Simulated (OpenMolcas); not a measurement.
# Si2H6 (SMILES [SiH3][SiH3]): a chain of runs

We compute the energy (HF/ANO-L-MB), then the vertical excitations (CASSCF(2,2)/ANO-L-VDZP), then the excited states (CASPT2(2,2)/ANO-L-VDZP) of Si2H6. 

The results are computed with OpenMolcas 26.06.

## 1. Starting point

Si2H6: 8 atoms, total charge 0, spin state singlet. As SMILES, `[SiH3][SiH3]`. The coordinates come from a PBE0-D4/def2-TZVP relaxation.

Bond lengths: Si1–Si2 2.338 Å, Si1–H3 1.488 Å, Si1–H4 1.488 Å, Si1–H5 1.488 Å, Si2–H6 1.488 Å, Si2–H7 1.488 Å, Si2–H8 1.488 Å. Some angles: Si1–Si2–H6 110.3°, Si1–Si2–H7 110.3°, Si1–Si2–H8 110.3°, Si2–Si1–H3 110.3°, Si2–Si1–H4 110.3°, Si2–Si1–H5 110.3°, H6–Si2–H7 108.7°, H6–Si2–H8 108.7°, H7–Si2–H8 108.7°, H3–Si1–H4 108.7°.

## 2. A single-point energy at HF/ANO-L-MB (run 1)

File geom.xyz:

```xyz
8

Si    -0.340500     0.490200    -1.004900
Si     0.363500    -0.504400     0.991000
H      0.833900     0.948200    -1.794900
H     -1.112900    -0.483900    -1.821900
H     -1.208000     1.664100    -0.717900
H      1.139000     0.468600     1.806300
H      1.228100    -1.680500     0.704000
H     -0.811000    -0.959200     1.782600
```

File step1.inp:

```
&GATEWAY
  Coord = geom.xyz
  Basis = ANO-L-MB
  Group = NoSym

&SEWARD

&SCF
  PrOrbitals = 0
```

On the command line:

```sh
$ export MOLCAS_MEM=1860
$ pymolcas step1.inp > step1.log
```

Standard output:

```text
--- Start Module: gateway ---
[...]
--- Stop Module: gateway /rc=_RC_ALL_IS_WELL_ ---
--- Start Module: seward ---
[...]
      Basis functions           24
--- Stop Module: seward /rc=_RC_ALL_IS_WELL_ ---
--- Start Module: scf ---
[...]
       Convergence after   7 Iterations
[...]
::    Total SCF energy                               -581.1391878616
[...]
      Total spin, S                                     0.0000000000
[...]
      Total electronic charge=   34.000000
      Total            charge=   -0.000000
[...]
      Dipole Moment (debye):
      Origin of the operator (angstrom)=    0.0115   -0.0071   -0.0070
                   X= -5.7223E-06               Y=  2.5455E-05               Z= -1.1333E-05           Total=  2.8445E-05
      Quadrupole Moment (debye*angstrom):
[...]
--- Stop Module: scf /rc=_RC_ALL_IS_WELL_ ---
[...]
```

It took 1.9 s on 1 thread of Arm Neoverse V1, shared host; peak memory 0.37 GiB.

## 3. The excited states at CASSCF(2,2)/ANO-L-VDZP (RICD fitting, 3 states averaged) (run 2)

geom.xyz is that of step 2.

File step2.input:

```
&GATEWAY
Coord=geom.xyz
Basis=ANO-L-MB
Group=NoSym
&SEWARD
&RASSCF
FileOrb=$CurrDir/step1.ScfOrb
Spin=1
Nactel=2 0 0
Inactive=16
Ras2=2
CIRoot=3 3 1
OrbListing=Nothing
>>> COPY $Project.RunFile RUNFIL1
>>> COPY $Project.RasOrb INPORB
&GATEWAY
Coord=geom.xyz
Basis=ANO-L-VDZP
Group=NoSym
RICD
&SEWARD
>>> COPY $Project.RunFile RUNFIL2
&EXPBAS
&RASSCF
FileOrb=$Project.ExpOrb
Spin=1
Nactel=2 0 0
Inactive=16
Ras2=2
CIRoot=3 3 1
OrbListing=Nothing
OrbAppear=Compact
```

On the command line:

```sh
$ export MOLCAS_MEM=1860
$ pymolcas step2.input > step2.log
```

Standard output:

```text
--- Start Module: gateway ---
[...]
--- Stop Module: gateway /rc=_RC_ALL_IS_WELL_ ---
[...]
      Basis functions           24
[...]
      Number of active orbitals                  2
[...]
      Spin quantum number                      0.0
[...]
      Active orbitals                            2
[...]
      Number of CSFs                             3
[...]
      Number of root(s) required                 3
[...]
      Convergence after 12 iterations
[...]
      Natural orbitals and occupation numbers for root  1
      sym 1:   1.985677   0.014323
      Natural orbitals and occupation numbers for root  2
      sym 1:   1.000000   1.000000
      Natural orbitals and occupation numbers for root  3
      sym 1:   0.014323   1.985677
      ************************************************************************************************************************
      *                                                    Final results                                                     *
[...]
::    RASSCF root number  1 Total energy:   -581.14369946
::    RASSCF root number  2 Total energy:   -580.74552875
::    RASSCF root number  3 Total energy:   -580.44784792
[...]
      Basis functions           66
[...]
--- Start Module: expbas ---
[...]
--- Start Module: rasscf ---
[...]
      Convergence after 18 iterations
[...]
      Natural orbitals and occupation numbers for root  1
      sym 1:   1.997391   0.002609
      Natural orbitals and occupation numbers for root  2
      sym 1:   0.999999   1.000001
      Natural orbitals and occupation numbers for root  3
      sym 1:   0.002609   1.997391
[...]
::    RASSCF root number  1 Total energy:   -581.35745464
::    RASSCF root number  2 Total energy:   -581.03567475
::    RASSCF root number  3 Total energy:   -580.68731913
[...]
      Total electronic charge=   34.000000
      Total            charge=   -0.000000
[...]
```

Wall time 7.8 s (1 thread of Arm Neoverse V1, shared host); peak memory 0.37 GiB.

The roots found:

| excited state | energy (eV) |
| --- | --- |
| 1 | 8.756 |
| 2 | 18.235 |

## 4. The vertical excitations at CASPT2(2,2)/ANO-L-VDZP (RICD fitting, ipea shift 0.25 Eh, pt2 variant MS, 3 states averaged) (run 3)

geom.xyz is that of step 3.

File step3.input:

```
>>> EXPORT MOLCAS_PRINT=2

&GATEWAY
  Coord = geom.xyz
  Basis = ANO-L-VDZP
  Group = NoSym
  RICD

&SEWARD

&RASSCF
  FileOrb = $CurrDir/step2.RasOrb
  Spin = 1
  Nactel = 2 0 0
  Inactive = 16
  Ras2 = 2
  CIRoot = 3 3 1
  OrbListing = Nothing
  OrbAppear = Compact

&CASPT2
  Multistate = all
  Imaginary = 0.2

&RASSI
  NrOfJobIphs = 1 all
  IphNames
  JOBMIX
  EJob
```

On the command line:

```sh
$ export MOLCAS_MEM=1860
$ pymolcas step3.input > step3.log
```

Standard output:

```text
--- Start Module: gateway ---
[...]
      Basis functions           66
[...]
      Number of active orbitals                  2
[...]
      Spin quantum number                      0.0
[...]
      Active orbitals                            2
[...]
      Number of CSFs                             3
[...]
      Number of root(s) required                 3
[...]
      Convergence after  4 iterations
[...]
      printout of CI-coefficients larger than  0.05 for root  1
      energy=    -581.357455
      conf/sym  11     Coeff  Weight
             1  20   0.15537 0.02414
             2  ud  -0.56853 0.32323
             3  02   0.80786 0.65263
[...]
      Natural orbitals and occupation numbers for root  1
      sym 1:   0.002609   1.997391
      Natural orbitals and occupation numbers for root  2
      sym 1:   0.999999   1.000001
      Natural orbitals and occupation numbers for root  3
      sym 1:   1.997391   0.002609
      ************************************************************************************************************************
      *                                                    Final results                                                     *
[...]
::    RASSCF root number  1 Total energy:   -581.35745485
::    RASSCF root number  2 Total energy:   -581.03567411
[...]
      Dipole Moment (debye):
      Origin of the operator (angstrom)=    0.0115   -0.0071   -0.0070
                   X= -2.3704E-05               Y=  1.6370E-05               Z=  1.2911E-04           Total=  1.3229E-04
      Quadrupole Moment (debye*angstrom):
[...]
--- Start Module: caspt2 ---
[...]
::    MS-CASPT2 Root  3     Total energy:   -580.96848245
[...]
::    RASSI State    1     Total energy:    -581.58114978185085
::    RASSI State    2     Total energy:    -581.28218724795738
::    RASSI State    3     Total energy:    -580.96848245305046
[...]
```

Run time: 5.4 s. Hardware: 1 thread of Arm Neoverse V1, shared host; peak memory 0.083 GiB.

The roots found:

| excited state | energy (eV) | strength |
| --- | --- | --- |
| 1 | 8.135 | 0.9367 |
| 2 | 16.672 | 0.0000 |

## 5. Results

| quantity | value |
| --- | --- |
| run 1, HF/ANO-L-MB: total energy | -581.13919 Eh |
| run 1, HF/ANO-L-MB: dipole moment | 0.00 D |
| run 1, HF/ANO-L-MB: HOMO energy | -12.58 eV |
| run 1, HF/ANO-L-MB: LUMO energy | 3.09 eV |
| run 1, HF/ANO-L-MB: HOMO–LUMO gap | 15.68 eV |
| run 2, CASSCF(2,2)/ANO-L-VDZP: energy of the lowest of 3 roots | -581.35745 Eh |
| run 2, CASSCF(2,2)/ANO-L-VDZP: dipole moment (CASSCF density) | 0.00 D |
| run 2, CASSCF(2,2)/ANO-L-VDZP: lowest excitation energy within this active space | 8.76 eV |
| run 3, CASPT2(2,2)/ANO-L-VDZP: energy of the lowest of 3 roots | -581.58115 Eh |
| run 3, CASPT2(2,2)/ANO-L-VDZP: dipole moment (CASSCF density) | 0.00 D |
| run 3, CASPT2(2,2)/ANO-L-VDZP: lowest excitation energy within this active space | 8.14 eV |

What this shows: The orbitals (run 2, CASSCF(2,2)/ANO-L-VDZP) are averaged over several states, so each root lies above its own optimum (it can stand above Hartree-Fock), and forces and dipoles share that bias. The basis has no diffuse functions, so Rydberg states are missing or pushed up, and the true lowest state may lie lower. The brightest of the 2 transitions from the ground state lies at 8.14 eV (152 nm, f = 0.937).
